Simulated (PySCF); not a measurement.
# CHCl (SMILES [CH]Cl) at 3 levels

We compute a comparison of 3 runs (U-r2SCAN/STO-3G, U-wB97X-V/STO-3G, NEVPT2(12,9)/STO-3G) of CHCl. The job is set up through a Python script.

The calculation is run with PySCF 2.14.0.

11 further runs of the same task are left out: 1 that didn't finish, 10 set aside as unsound or not needed.

## Step 1: The molecule

The species is CHCl (3 atoms), meant as a triplet with charge 0. SMILES: `[CH]Cl`. One bond was lengthened or shortened from a relaxed shape.

Bond lengths: C1–Cl2 1.629 Å, C1–H3 1.283 Å. Angles: Cl2–C1–H3 126.4°.

## Step 2: A single-point energy at U-r2SCAN/STO-3G (run 1)

Input file input.py:

```python
from pyscf import gto, dft

mol = gto.M(
    atom=[
    ('C', (-0.073913, -0.488372, -0.089801)),
    ('Cl', (1.311497, -0.162812, 0.702089)),
    ('H', (-0.946630, 0.366260, -0.481650)),
],
    max_memory=1860,
    verbose=4,
    basis='sto-3g',
    spin=2,
)

mf = dft.UKS(mol, xc='r2scan')
mf.conv_tol = 1e-10
mf.grids.level = 5
mf.kernel()
if not mf.converged:
    mf = mf.newton().run(mf.mo_coeff, mf.mo_occ)

e_tot = mf.e_tot
print('E = %.10f Eh' % e_tot)
```

The run is started by

```
OMP_NUM_THREADS=1 python input.py
```

What it wrote:

```text
PySCF version 2.14.0

[INPUT] num. atoms = 3
[INPUT] num. electrons = 24
[INPUT] charge = 0
[INPUT] spin (= nelec alpha-beta = 2S) = 2
[INPUT] symmetry False subgroup None
[INPUT] Mole.unit = angstrom
[INPUT] Symbol           X                Y                Z      unit          X                Y                Z       unit  Magmom
[INPUT]  1 C     -0.073913000000  -0.488372000000  -0.089801000000 AA   -0.139675327045  -0.922889326906  -0.169699295712 Bohr   0.0
[INPUT]  2 Cl     1.311497000000  -0.162812000000   0.702089000000 AA    2.478370143189  -0.307670089793   1.326755925070 Bohr   0.0
[INPUT]  3 H     -0.946630000000   0.366260000000  -0.481650000000 AA   -1.788871441297   0.692131090383  -0.910186587897 Bohr   0.0

nuclear repulsion = 39.0719122500924
number of shells = 9
number of NR pGTOs = 45
number of NR cGTOs = 15
basis = sto-3g
ecp = {}

[... 37 lines left out ...]
WARN: HOMO -0.090168504238111 >= LUMO -0.167774600082279
[... 38 lines left out ...]
converged SCF energy = -493.206558129612  <S^2> = 2.0051531  2S+1 = 3.0034334
E = -493.2065581296 Eh
```

Wall time 3 s (1 thread of Arm Neoverse V2, shared host); peak memory 0.19 GiB.

## Step 3: A single-point energy at U-wB97X-V/STO-3G (run 2)

Input file mol.xyz:

```xyz
3
CHCl
C     -0.073913    -0.488372    -0.089801
Cl     1.311497    -0.162812     0.702089
H     -0.946630     0.366260    -0.481650
```

Input file calc.py:

```python
from pyscf import gto, dft

mol = gto.Mole()
mol.atom = 'mol.xyz'
mol.basis = 'sto-3g'
mol.spin = 2
mol.max_memory = 1860
mol.verbose = 3
mol.build()

ks = dft.UKS(mol, xc='wb97x-v')
ks.grids.level = 5
ks.nlcgrids.level = 1
ks.conv_tol = 1e-10
ks.kernel()
if not ks.converged:
    ks = ks.newton().run(ks.mo_coeff, ks.mo_occ)

e_final = ks.e_tot
print(f'total energy: {e_final:.8f} hartree')
```

The run is started by

```
OMP_NUM_THREADS=1 python calc.py
```

What it wrote:

```text
WARN: HOMO -0.0276693511008256 >= LUMO -0.134665338090727

converged SCF energy = -493.168637256594  <S^2> = 2.00319  2S+1 = 3.0021259
total energy: -493.16863726 hartree
```

Run time: 8.4 s. Hardware: 1 thread of Arm Neoverse V2, shared host; peak memory 0.18 GiB.

## Step 4: The energy at NEVPT2(12,9)/STO-3G (run 3)

Input file start.xyz:

```xyz
3
CHCl
C     -0.073913    -0.488372    -0.089801
Cl     1.311497    -0.162812     0.702089
H     -0.946630     0.366260    -0.481650
```

Input file calc.py:

```python
import numpy
from pyscf import gto, scf, mp, mcscf, mrpt

system = gto.Mole()
system.atom = 'start.xyz'
system.basis = 'sto-3g'
system.spin = 2
system.verbose = 3
system.max_memory = 1860
system.charge = 0
system.build()

myscf = scf.ROHF(system)
myscf.conv_tol = 1e-10
myscf.kernel()
if not myscf.converged:
    myscf = myscf.newton().run(myscf.mo_coeff, myscf.mo_occ)

pt = mp.MP2(scf.addons.convert_to_uhf(myscf)).run()
noons, natorbs = mcscf.addons.make_natural_orbitals(pt)
print('natural occupations', numpy.round(noons[:40], 4))
cas = mcscf.CASSCF(myscf, 9, 12)
cas.fix_spin_(ss=2.0)
cas.natorb = True
cas.kernel(natorbs)
e_pt2 = mrpt.NEVPT(cas).kernel()
etot = cas.e_tot + e_pt2
print('E(%s) = %.9f' % ('NEVPT2', etot))
```

The run is started by

```
OMP_NUM_THREADS=1 python calc.py
```

What it wrote:

```text
converged SCF energy = -492.406732229362
E(UMP2) = -492.442325293726  E_corr = -0.0355930643640985
E(SCS-UMP2) = -492.445510811837  E_corr = -0.0387785824748854
natural occupations [2.     2.     2.     2.     2.     2.     1.9995 1.9977 1.9974 1.9896
 1.9849 1.002  1.0014 0.0154 0.0122]
CASSCF energy = -492.463262621151
CASCI E = -492.463262621151  E(CI) = -32.6021651626654  S^2 = 2.0000000
Sr    (-1)',   E = -0.00000000000000
Si    (+1)',   E = -0.00012330745328
Sijrs (0)  ,   E = 0.00000000000000
Sijr  (+1) ,   E = -0.00000000000000
Srsi  (-1) ,   E = -0.00000000000000
Srs   (-2) ,   E = 0.00000000000000
Sij   (+2) ,   E = -0.00011741431746
Sir   (0)' ,   E = -0.00000000000000
Nevpt2 Energy = -0.000240721770746
E(NEVPT2) = -492.463503343
```

Wall time 2.6 s (1 thread of Arm Neoverse V2, shared host); peak memory 0.14 GiB.

## Step 5: All runs side by side

```csv
run,level,nlc grid,integration grid,energy (Eh),dipole moment (D) of the reference,HOMO energy (eV),LUMO energy (eV),wall time
1,U-r2SCAN/STO-3G,–,5,-493.206558,1.03,-3.05,0.18,3 s
2,U-wB97X-V/STO-3G,1,5,-493.168637,1.08,-6.67,2.79,8.4 s
3,"NEVPT2(12,9)/STO-3G",–,–,-492.463503,1.45,–,–,2.6 s
```

## Step 6: Outcome

```
                                   quantity          value
                        run 3: total energy  -492.46350 Eh
run 3: dipole moment (Hartree–Fock density)         1.45 D
```

Totals of different functionals can't be ranked against each other. In runs 1, 2, 3 the basis is minimal, so the values are rough. All runs together took 14 s, the longest 8.4 s.
